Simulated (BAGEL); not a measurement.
# C2H4F2S+ (SMILES FC[S+]CF) at UHF/3-21G (density fitting with qzvpp-jkfit)

Aim: the energy change on altering one bond length of C2H4F2S+ at UHF/3-21G (density fitting with qzvpp-jkfit), from 2 runs. 

The results are computed with BAGEL 1.2.2.

1 further run of the same task is left out (set aside as unsound or not needed).

## Step 1: The structure to begin with

C2H4F2S+: 9 atoms, total charge +1, spin state doublet. SMILES: `FC[S+]CF`. The coordinates come from a GFN2-xTB relaxation. This is one conformer, not always the lowest.

Bond lengths: F1–C2 1.334 Å, C2–S3 1.829 Å, S3–C4 1.829 Å, C4–F5 1.334 Å, C2–H6 1.103 Å, C2–H7 1.099 Å, C4–H8 1.103 Å, C4–H9 1.100 Å. Some angles: F1–C2–S3 110.9°, C2–S3–C4 100.9°, S3–C4–F5 110.9°, F1–C2–H6 109.0°, F1–C2–H7 109.7°, S3–C2–H6 109.3°, S3–C2–H7 107.6°, S3–C4–H8 109.2°, S3–C4–H9 107.7°, F5–C4–H8 109.0°.

## Step 2: A single-point energy at UHF/3-21G (density fitting with qzvpp-jkfit)

input.json reads:

```json
{ "bagel" : [

{
  "title" : "molecule",
  "basis" : "3-21g",
  "df_basis" : "qzvpp-jkfit",
  "angstrom" : true,
  "geometry" : [
    { "atom" : "F", "xyz" : [   -0.203600,    0.259570,   -1.634880 ] },
    { "atom" : "C", "xyz" : [    0.934590,    0.437860,   -0.963110 ] },
    { "atom" : "S", "xyz" : [    0.938310,   -0.537130,    0.584340 ] },
    { "atom" : "C", "xyz" : [   -0.836200,   -0.493940,    1.024090 ] },
    { "atom" : "F", "xyz" : [   -1.389590,    0.662740,    0.656920 ] },
    { "atom" : "H", "xyz" : [    1.044980,    1.507810,   -0.720500 ] },
    { "atom" : "H", "xyz" : [    1.782440,    0.096600,   -1.573850 ] },
    { "atom" : "H", "xyz" : [   -1.357280,   -1.320050,    0.512350 ] },
    { "atom" : "H", "xyz" : [   -0.913650,   -0.613460,    2.114640 ] }
  ]
},
{
  "title" : "uhf",
  "charge" : 1,
  "nopen" : 1
},
{
  "title" : "print",
  "file" : "orbitals.molden",
  "orbitals" : true
}

]}
```

Command:

```
$ BAGEL_NUM_THREADS=1 BAGEL input.json > input.out
```

Standard output:

```text
* using 1 threads per process

  ===============================================================
  ===============================================================

  *** Geometry ***

  { "atom" : "F", "xyz" : [     -0.384748,      0.490516,     -3.089475 ] },
  { "atom" : "C", "xyz" : [      1.766119,      0.827435,     -1.820014 ] },
  { "atom" : "S", "xyz" : [      1.773149,     -1.015029,      1.104243 ] },
  { "atom" : "C", "xyz" : [     -1.580189,     -0.933411,      1.935250 ] },
  { "atom" : "F", "xyz" : [     -2.625945,      1.252397,      1.241399 ] },
  { "atom" : "H", "xyz" : [      1.974726,      2.849348,     -1.361548 ] },
  { "atom" : "H", "xyz" : [      3.368323,      0.182548,     -2.974145 ] },
  { "atom" : "H", "xyz" : [     -2.564887,     -2.494533,      0.968201 ] },
  { "atom" : "H", "xyz" : [     -1.726548,     -1.159271,      3.996090 ] },

  Number of auxiliary basis functions:      504

  Since a DF basis is specified, we compute 2- and 3-index integrals:
    o Being stored without compression. Storage requirement is 0.013 GB

  Number of basis functions:       57
  Number of electrons      :       50

    * METHOD: MOLECULE                             0.27

  *** Open-shell HF ***

  === Nuclear Repulsion ===
   245.4554592540

      * DIIS with orbital gradients will be used.

  === UHF iteration (3-21g) ===
      0       -670.43369669          0.04697455           0.11
      1       -670.57212202          0.02783172           0.11
      2       -670.60647914          0.01639519           0.11
      3       -670.62159232          0.00173024           0.11
      4       -670.62284009          0.00048627           0.12
      5       -670.62300155          0.00016283           0.11
      6       -670.62304076          0.00005759           0.11
      7       -670.62305072          0.00003283           0.11
      8       -670.62305582          0.00001595           0.11
      9       -670.62305715          0.00000592           0.11
     10       -670.62305740          0.00000285           0.11
     11       -670.62305745          0.00000101           0.11
     12       -670.62305747          0.00000044           0.11
     13       -670.62305747          0.00000023           0.11
     14       -670.62305748          0.00000015           0.13
     15       -670.62305748          0.00000010           0.10
     16       -670.62305748          0.00000005           0.10
     17       -670.62305748          0.00000003           0.10
     18       -670.62305748          0.00000001           0.10
     19       -670.62305748          0.00000001           0.10
    * SCF iteration converged.

    * S^2 (UHF) is 0.7598

    * Permanent dipole moment:
           (   -1.341753,     0.776685,    -0.822379) a.u.

    * METHOD: UHF                                  2.33

    * METHOD: PRINT                                0.01

  ===============================================================
```

Run time: 2.9 s. Hardware: 1 thread of Intel Xeon Platinum 8259CL at 2.50GHz (Skylake/Cascade Lake), shared host; peak memory 0.093 GiB.

## Step 3: The distorted shape

input.json reads:

```json
{ "bagel" : [

{
  "title" : "molecule",
  "basis" : "3-21g",
  "df_basis" : "qzvpp-jkfit",
  "angstrom" : true,
  "geometry" : [
    { "atom" : "F", "xyz" : [   -0.258797,   -0.275428,   -1.756190 ] },
    { "atom" : "C", "xyz" : [    0.879393,   -0.097138,   -1.084420 ] },
    { "atom" : "S", "xyz" : [    0.883113,   -1.072128,    0.463030 ] },
    { "atom" : "C", "xyz" : [   -0.891397,   -1.028938,    0.902780 ] },
    { "atom" : "F", "xyz" : [   -1.444787,    0.127742,    0.535610 ] },
    { "atom" : "H", "xyz" : [    1.044980,    1.507810,   -0.720500 ] },
    { "atom" : "H", "xyz" : [    1.727243,   -0.438398,   -1.695160 ] },
    { "atom" : "H", "xyz" : [   -1.412477,   -1.855048,    0.391040 ] },
    { "atom" : "H", "xyz" : [   -0.968847,   -1.148458,    1.993330 ] }
  ]
},
{
  "title" : "uhf",
  "charge" : 1,
  "nopen" : 1
},
{
  "title" : "print",
  "file" : "orbitals.molden",
  "orbitals" : true
}

]}
```

Command:

```
$ BAGEL_NUM_THREADS=1 BAGEL input.json > input.out
```

Standard output:

```text
* using 1 threads per process

  ===============================================================
  ===============================================================

  *** Geometry ***

  { "atom" : "F", "xyz" : [     -0.489055,     -0.520483,     -3.318718 ] },
  { "atom" : "C", "xyz" : [      1.661812,     -0.183564,     -2.049257 ] },
  { "atom" : "S", "xyz" : [      1.668842,     -2.026028,      0.875000 ] },
  { "atom" : "C", "xyz" : [     -1.684496,     -1.944411,      1.706007 ] },
  { "atom" : "F", "xyz" : [     -2.730252,      0.241397,      1.012156 ] },
  { "atom" : "H", "xyz" : [      1.974726,      2.849348,     -1.361548 ] },
  { "atom" : "H", "xyz" : [      3.264016,     -0.828452,     -3.203388 ] },
  { "atom" : "H", "xyz" : [     -2.669195,     -3.505533,      0.738959 ] },
  { "atom" : "H", "xyz" : [     -1.830855,     -2.170271,      3.766848 ] },

  Number of auxiliary basis functions:      504

  Since a DF basis is specified, we compute 2- and 3-index integrals:
    o Being stored without compression. Storage requirement is 0.013 GB

  Number of basis functions:       57
  Number of electrons      :       50

    * METHOD: MOLECULE                             0.27

  *** Open-shell HF ***

  === Nuclear Repulsion ===
   243.2740610904

      * DIIS with orbital gradients will be used.

  === UHF iteration (3-21g) ===
      0       -670.34588909          0.04768896           0.11
      1       -670.48002988          0.02949862           0.11
      2       -670.51754644          0.01763880           0.11
      3       -670.53553263          0.00198190           0.11
      4       -670.53817630          0.00088829           0.11
      5       -670.53910556          0.00044225           0.11
      6       -670.53961135          0.00019037           0.11
      7       -670.53983873          0.00012155           0.11
      8       -670.53999747          0.00010102           0.11
      9       -670.54015690          0.00008712           0.11
     10       -670.54034420          0.00007183           0.11
     11       -670.54050309          0.00004927           0.11
     12       -670.54055611          0.00003277           0.11
     13       -670.54057066          0.00001799           0.11
     14       -670.54057479          0.00000964           0.12
     15       -670.54057593          0.00000503           0.10
     16       -670.54057614          0.00000220           0.10
     17       -670.54057617          0.00000127           0.10
     18       -670.54057618          0.00000076           0.10
     19       -670.54057619          0.00000040           0.10
     20       -670.54057619          0.00000031           0.10
     21       -670.54057619          0.00000024           0.10
     22       -670.54057620          0.00000018           0.10
     23       -670.54057620          0.00000013           0.10
     24       -670.54057620          0.00000009           0.10
     25       -670.54057620          0.00000006           0.10
     26       -670.54057620          0.00000003           0.10
     27       -670.54057620          0.00000002           0.10
     28       -670.54057620          0.00000001           0.10
     29       -670.54057620          0.00000001           0.10
    * SCF iteration converged.

    * S^2 (UHF) is 0.8906

    * Permanent dipole moment:
           (   -1.337665,     0.679483,    -0.729679) a.u.

    * METHOD: UHF                                  3.31

    * METHOD: PRINT                                0.01

  ===============================================================
```

Wall time 3.9 s (1 thread of Intel Xeon Platinum 8259CL at 2.50GHz (Skylake/Cascade Lake), shared host); peak memory 0.092 GiB.

## Step 4: Results

At UHF/3-21G (density fitting with qzvpp-jkfit):

| quantity | value |
| --- | --- |
| first shape: total energy | -670.62306 Eh |
| first shape: ⟨S²⟩ | 0.760 |
| distorted shape: total energy | -670.54058 Eh |
| distorted shape: ⟨S²⟩ | 0.891 |
| energy change with the C2–H6 bond stretched from 1.103 to 1.654 Å | 2.244 eV |

What this shows: With the C2–H6 bond stretched from 1.103 to 1.654 Å the energy rises by 2.24 eV (217 kJ/mol). The first shape isn't relaxed at this level, so the change isn't measured from a minimum. ⟨S²⟩ (distorted shape) is 0.89 where a pure doublet has 0.75: the reference is spin-contaminated.
